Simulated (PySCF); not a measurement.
CH, SMILES [CH] (connectivity only; charge and spin as stated), charge +1, multiplicity 1. Heavy atoms are numbered as in [CH:1]. Hydrogens are named by the atom that carries them.

The structure is a stationary point at B3LYP-D3(BJ)/def2-TZVPD.

The numbers are results of PySCF with PBE/def2-TZVPD, not measurements.

Mulliken values depend strongly on the basis, most of all with diffuse functions as here. ESP charges are fitted to the potential on shells at 1.4 to 2.0 van der Waals radii. Atomic charges (e), one atom of each kind:

| atom | meta-Löwdin | Mulliken | IAO | ESP fit |
|---|---|---|---|---|
| C1 (CH) | 0.73 | 0.69 | 0.69 | 0.65 |
| H on C1 | 0.27 | 0.31 | 0.31 | 0.35 |
